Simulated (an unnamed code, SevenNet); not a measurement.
HgI₂ (P4₂/nmc, No. 137): properties by level of theory

| level (code) | lattice constant a (Å) | c axis length (Å) |
|---|---|---|
| SevenNet-0 | 4.543 | 13.384 |
| PBEsol (unnamed code) | ? | 12.397 |
| PBE-D3(BJ) (unnamed code) | 4.412 | 12.364 |
| r²SCAN (unnamed code) | 4.450 | 13.006 |
| r²SCAN-D4 (unnamed code) | ? | 12.630 |

### Question
What belongs in the gaps?

### Answer

- PBEsol (unnamed code), lattice constant a (Å): 4.399
- r²SCAN-D4 (unnamed code), lattice constant a (Å): 4.430

Caveats: the relaxation could not lower the start's symmetry, so the cell can be a saddle point above a distorted one (SevenNet-0, PBEsol, PBE-D3(BJ), r²SCAN, r²SCAN-D4). The unnamed code's density-functional and Hartree–Fock values are scalar-relativistic unless marked +SOC, with PAW data made under PBE.

The computed numbers hold no vibrational or temperature effects.
